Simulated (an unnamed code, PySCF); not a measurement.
System: 2H-oxasiline, C4H6OSi, net charge 0, singlet state. SMILES: C1[SiH2]OC=CC=1
Geometry from a B3LYP-D3(BJ)/def2-TZVP (unnamed code) optimisation:
```xyz
12

C      1.6995     0.0783     0.0679
C      1.1130    -1.1283     0.0087
O     -0.2165    -1.3336    -0.0488
Si    -1.3795    -0.1179    -0.0567
C     -0.3846     1.4278     0.0284
C      0.9603     1.3256     0.0772
H      2.7789     0.1094     0.1104
H      1.6800    -2.0513     0.0026
H     -2.1915    -0.2664    -1.2883
H     -2.2834    -0.3387     1.0975
H     -0.8290     2.4166     0.0413
H      1.5606     2.2298     0.1277
```
Unstable Hartree-Fock reference: C1=CO[SiH2]C=C1.

Property: enthalpy of formation at 298 K (from the atomisation energy, B3LYP-D3(BJ)/def2-TZVP harmonic zero-point and thermal terms from PySCF, and the atoms' enthalpies of formation in the G2/97 table, which holds older values for B and Si; no spin-orbit terms, and no core term in the frozen-core levels), in kJ/mol. Cores are frozen in the correlated levels unless marked. UHF or UKS for open shells. Spin-orbit coupling is left out. No relativistic terms. The coupled-cluster limit lacks core correlation, which all-electron functionals hold. Basis-set limits of correlation are two-point, X^-3; Hartree-Fock from the larger set.

| level | program | enthalpy of formation at 298 K (kJ/mol) |
|---|---|---|
| HF/aug-cc-pV(D+d)Z | unnamed code | 1352.5 |
| HF/aug-cc-pV(T+d)Z | unnamed code | 1271.4 |
| CAM-B3LYP-D4/def2-TZVPD | unnamed code + dftd4 | -120.4 |
| RI-MP2/aug-cc-pV(Q+d)Z | unnamed code | -172.5 |

Problem. Estimate the value at CCSD(T)/CBS(cc-pV(T+d)Z,cc-pV(Q+d)Z) as computed with the unnamed code.

Solution. -97.8 kJ/mol
